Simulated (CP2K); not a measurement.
**BLYP-D3(BJ)/DZVP-MOLOPT-SR-GTH (core potential) run of CH4OSi (SMILES CO[SiH])**

What is the energy change on altering one bond length of CH4OSi at BLYP-D3(BJ)/DZVP-MOLOPT-SR-GTH (core potential)? 

The calculation is run with CP2K 2026.2.

**1. Starting point**

CH4OSi has 7 atoms, charge 0, and is taken as a singlet. As SMILES, `CO[SiH]`. The coordinates come from a PBE0-D4/def2-TZVP relaxation. This is one conformer, not always the lowest.

Bond lengths: C1–O2 1.410 Å, O2–Si3 1.639 Å, C1–H4 1.092 Å, C1–H5 1.095 Å, C1–H6 1.092 Å, Si3–H7 1.552 Å. Angles: C1–O2–Si3 130.6°, O2–C1–H4 109.2°, O2–C1–H5 110.9°, O2–C1–H6 109.2°, O2–Si3–H7 97.1°, H4–C1–H5 109.5°, H4–C1–H6 108.5°, H5–C1–H6 109.5°.

**2. The energy at BLYP-D3(BJ)/DZVP-MOLOPT-SR-GTH (core potential)**

molecule.inp

```
&GLOBAL
   PROJECT_NAME molecule
   RUN_TYPE ENERGY
   PRINT_LEVEL MEDIUM
&END GLOBAL

&FORCE_EVAL
   METHOD Quickstep
   &DFT
      BASIS_SET_FILE_NAME BASIS_MOLOPT
      POTENTIAL_FILE_NAME GTH_POTENTIALS
      &QS
         METHOD GPW
         EPS_DEFAULT 1.0E-10
      &END QS
      &MGRID
         CUTOFF 400
         REL_CUTOFF 50
         NGRIDS 4
      &END MGRID
      # no periodic images
      &POISSON
         PERIODIC NONE
         POISSON_SOLVER WAVELET
      &END POISSON
      # SCF settings
      &SCF
         SCF_GUESS ATOMIC
         EPS_SCF 1.0E-06
         MAX_SCF 150
         ADDED_MOS 10
         &DIAGONALIZATION
            ALGORITHM STANDARD
         &END DIAGONALIZATION
         &MIXING
            METHOD BROYDEN_MIXING
            ALPHA 0.3
            NBUFFER 8
         &END MIXING
      &END SCF
      &XC
         &XC_FUNCTIONAL BLYP
         &END XC_FUNCTIONAL
         &VDW_POTENTIAL
            POTENTIAL_TYPE PAIR_POTENTIAL
            &PAIR_POTENTIAL
               TYPE DFTD3(BJ)
               PARAMETER_FILE_NAME dftd3.dat
               REFERENCE_FUNCTIONAL BLYP
               R_CUTOFF 15
            &END PAIR_POTENTIAL
         &END VDW_POTENTIAL
      &END XC
      # extra output
      &PRINT
         &MOMENTS
            PERIODIC F
            REFERENCE COM
            MAX_MOMENT 1
         &END MOMENTS
         &MO ON
            ENERGIES T
            OCCUPATION_NUMBERS T
            NDIGITS 6
            &EACH
               QS_SCF 0
            &END EACH
            ADD_LAST NUMERIC
         &END MO
         &HIRSHFELD OFF
         &END HIRSHFELD
      &END PRINT
   &END DFT
   &SUBSYS
      # vacuum box
      &CELL
         ABC 13.1 13.1 13.1
         PERIODIC NONE
      &END CELL
      &COORD
         UNIT bohr
         C     -0.9682957     0.9174620    -0.6396723
         O     -0.8375266    -0.8437627     1.3560675
         Si     1.5059227    -2.6216171     2.3241742
         H     -2.4498409     0.3416625    -1.9568114
         H      0.8386605     1.0346251    -1.6416051
         H     -1.4537663     2.7731731     0.1235881
         H      3.4803086    -1.7302332     0.3478986
      &END COORD
      &TOPOLOGY
         &CENTER_COORDINATES
         &END CENTER_COORDINATES
      &END TOPOLOGY
      &KIND C
         BASIS_SET DZVP-MOLOPT-SR-GTH-q4
         POTENTIAL GTH-BLYP-q4
      &END KIND
      &KIND O
         BASIS_SET DZVP-MOLOPT-SR-GTH-q6
         POTENTIAL GTH-BLYP-q6
      &END KIND
      &KIND Si
         BASIS_SET DZVP-MOLOPT-SR-GTH-q4
         POTENTIAL GTH-BLYP-q4
      &END KIND
      &KIND H
         BASIS_SET DZVP-MOLOPT-SR-GTH-q1
         POTENTIAL GTH-BLYP-q1
      &END KIND
   &END SUBSYS
&END FORCE_EVAL
```

Started as:

```sh
$ OMP_NUM_THREADS=1 cp2k.psmp -i molecule.inp -o molecule.out
```

Log:

```text
CP2K| version string:                                       CP2K version 2026.2
[...]
 GLOBAL| Method name                                                        CP2K
[...]
 GLOBAL| Run type                                                         ENERGY
[...]
 DFT| Spin restricted Kohn-Sham (RKS) calculation                            RKS
 DFT| Multiplicity                                                             1
[...]
 DFT| Charge                                                                   0
[...]
 FUNCTIONAL| BECKE88:
 FUNCTIONAL| LYP:
[...]
 QS| Method:                                                                 GPW
[...]
 QS| Density cutoff [a.u.]:                                                200.0
[...]
 QS| Relative density cutoff [a.u.]:                                        25.0
[...]
                             - Atoms:                                          7
[...]
                             - Spherical basis functions:                     59
[...]
 Number of electrons:                                                         18
[...]
     1 NoMix/Diag. 0.30E+00    3.1     0.90980282       -27.3202859955 -2.73E+01
[...]
    26 Broy./Diag. 0.30E+00    3.1     0.00000059       -27.9146643297  1.56E-07
  *** SCF run converged in    26 steps ***
[...]
  Overlap energy of the core charge distribution:               0.00000084647193
  Self energy of the core charge distribution:                -70.97054561790452
  Core Hamiltonian energy:                                     20.45685013188436
  Hartree energy:                                              30.41189889746907
  Exchange-correlation energy:                                 -7.80397548693411
  Dispersion energy:                                           -0.00889310067652
  Total energy:                                               -27.91466432968978
[...]
                     Mulliken Population Analysis
 #  Atom  Element  Kind  Atomic population                           Net charge
       1     C        1          4.096711                             -0.096711
       2     O        2          6.297547                             -0.297547
       3     Si       3          3.828809                              0.171191
       4     H        4          0.927157                              0.072843
       5     H        4          0.934966                              0.065034
       6     H        4          0.927112                              0.072888
       7     H        4          0.987698                              0.012302
 # Total charge                             18.000000                  0.000000
[...]
  Dipole moment [Debye]
    X=  0.1181568E+00 Y=  0.9210675E+00 Z= -0.1131299E+01  Total=      1.4636134
 ENERGY| Total FORCE_EVAL ( QS ) energy [hartree]            -27.914664329689785
[...]
```

Wall time 81 s (1 thread of Arm Neoverse V2, shared host); peak memory 2.7 GiB.

**3. The distorted shape**

gas.inp

```
&GLOBAL
  PROJECT_NAME gas
  RUN_TYPE ENERGY
  PRINT_LEVEL MEDIUM
&END GLOBAL

&FORCE_EVAL
  METHOD QS
  &DFT
    BASIS_SET_FILE_NAME BASIS_MOLOPT
    POTENTIAL_FILE_NAME GTH_POTENTIALS
    CHARGE 0
    MULTIPLICITY 1
    &QS
      METHOD GPW
      EPS_DEFAULT 1.0E-10
    &END QS
    &MGRID
      CUTOFF 400
      REL_CUTOFF 50
      NGRIDS 4
    &END MGRID
    &POISSON
      PERIODIC NONE
      POISSON_SOLVER WAVELET
    &END POISSON
    &SCF
      SCF_GUESS ATOMIC
      EPS_SCF 1.0E-06
      MAX_SCF 80
      ADDED_MOS 10
      &DIAGONALIZATION
        ALGORITHM STANDARD
      &END DIAGONALIZATION
      &MIXING
        METHOD PULAY_MIXING
        ALPHA 0.3
        NBUFFER 8
      &END MIXING
    &END SCF
    &XC
      &XC_FUNCTIONAL BLYP
      &END XC_FUNCTIONAL
      &VDW_POTENTIAL
        POTENTIAL_TYPE PAIR_POTENTIAL
        &PAIR_POTENTIAL
          TYPE DFTD3(BJ)
          PARAMETER_FILE_NAME dftd3.dat
          REFERENCE_FUNCTIONAL BLYP
          R_CUTOFF 15
        &END PAIR_POTENTIAL
      &END VDW_POTENTIAL
    &END XC
    &PRINT
      &MOMENTS
        PERIODIC F
        REFERENCE COM
        MAX_MOMENT 1
      &END MOMENTS
      &MO ON
        ENERGIES T
        OCCUPATION_NUMBERS T
        NDIGITS 6
        &EACH
          QS_SCF 0
        &END EACH
        ADD_LAST NUMERIC
      &END MO
      &HIRSHFELD OFF
      &END HIRSHFELD
    &END PRINT
  &END DFT
  &SUBSYS
    &CELL
      ABC [angstrom] 13.1 13.1 13.1
      PERIODIC NONE
    &END CELL
    &COORD
      UNIT bohr
      C     -1.8718210     0.8588767    -0.1386794
      O     -1.7410519    -0.9023480     1.8570603
      Si     0.6023974    -2.6802023     2.8251670
      H     -3.3533663     0.2830772    -1.4558186
      H      0.8386605     1.0346251    -1.6416051
      H     -2.3572916     2.7145878     0.6245809
      H      2.5767833    -1.7888185     0.8488914
    &END COORD
    &TOPOLOGY
      &CENTER_COORDINATES
      &END CENTER_COORDINATES
    &END TOPOLOGY
    &KIND C
      BASIS_SET DZVP-MOLOPT-SR-GTH-q4
      POTENTIAL GTH-BLYP-q4
    &END KIND
    &KIND O
      BASIS_SET DZVP-MOLOPT-SR-GTH-q6
      POTENTIAL GTH-BLYP-q6
    &END KIND
    &KIND Si
      BASIS_SET DZVP-MOLOPT-SR-GTH-q4
      POTENTIAL GTH-BLYP-q4
    &END KIND
    &KIND H
      BASIS_SET DZVP-MOLOPT-SR-GTH-q1
      POTENTIAL GTH-BLYP-q1
    &END KIND
  &END SUBSYS
&END FORCE_EVAL
```

Started as:

```sh
$ OMP_NUM_THREADS=1 cp2k.psmp -i gas.inp -o gas.out
```

Log (excerpt; [...] marks lines left out):

```text
CP2K| version string:                                       CP2K version 2026.2
[...]
 GLOBAL| Method name                                                        CP2K
[...]
 GLOBAL| Run type                                                         ENERGY
[...]
 DFT| Spin restricted Kohn-Sham (RKS) calculation                            RKS
 DFT| Multiplicity                                                             1
[...]
 DFT| Charge                                                                   0
[...]
 FUNCTIONAL| BECKE88:
 FUNCTIONAL| LYP:
[...]
 QS| Method:                                                                 GPW
[...]
 QS| Density cutoff [a.u.]:                                                200.0
[...]
 QS| Relative density cutoff [a.u.]:                                        25.0
[...]
                             - Atoms:                                          7
[...]
                             - Spherical basis functions:                     59
[...]
 Number of electrons:                                                         18
[...]
     1 NoMix/Diag. 0.30E+00    3.2     0.87952966       -27.2347864734 -2.72E+01
[...]
    20 Pulay/Diag. 0.30E+00    3.1     0.00000092       -27.8423649429 -1.00E-06
  *** SCF run converged in    20 steps ***
[...]
  Overlap energy of the core charge distribution:               0.00000058069232
  Self energy of the core charge distribution:                -70.97054561790452
  Core Hamiltonian energy:                                     20.18464937974359
  Hartree energy:                                              30.64637967185088
  Exchange-correlation energy:                                 -7.69257749314968
  Dispersion energy:                                           -0.01027146409894
  Total energy:                                               -27.84236494286636
[...]
                     Mulliken Population Analysis
 #  Atom  Element  Kind  Atomic population                           Net charge
       1     C        1          4.149354                             -0.149354
       2     O        2          6.308461                             -0.308461
       3     Si       3          3.818584                              0.181416
[...]
  Dipole moment [Debye]
    X=  0.1603749E+00 Y=  0.6834444E+00 Z= -0.8724393E+00  Total=      1.1198065
 ENERGY| Total FORCE_EVAL ( QS ) energy [hartree]            -27.842364942866357
[...]
```

Wall time 61 s (1 thread of Arm Neoverse V2, shared host); peak memory 2.6 GiB.

**4. Results**

Level: BLYP-D3(BJ)/DZVP-MOLOPT-SR-GTH (core potential).

| quantity | value |
| --- | --- |
| first shape: total energy | -27.91466 Eh |
| first shape: dipole moment | 1.46 D |
| first shape: HOMO energy | -5.09 eV |
| first shape: LUMO energy | -2.39 eV |
| first shape: HOMO–LUMO gap | 2.70 eV |
| first shape: dispersion energy | -23.35 kJ/mol |
| distorted shape: total energy | -27.84236 Eh |
| distorted shape: dipole moment | 1.12 D |
| distorted shape: HOMO energy | -5.14 eV |
| distorted shape: LUMO energy | -2.48 eV |
| distorted shape: HOMO–LUMO gap | 2.66 eV |
| distorted shape: dispersion energy | -26.97 kJ/mol |
| energy change with the C1–H5 bond stretched from 1.095 to 1.643 Å | 1.967 eV |

One bond (distorted shape) is far stretched, which a spin-restricted single reference describes badly; a broken-symmetry solution may lie lower. With the C1–H5 bond stretched from 1.095 to 1.643 Å the energy rises by 1.97 eV (190 kJ/mol). The first shape isn't relaxed at this level, so the change isn't measured from a minimum. A restricted reference can't describe the breaking bond well at this length.
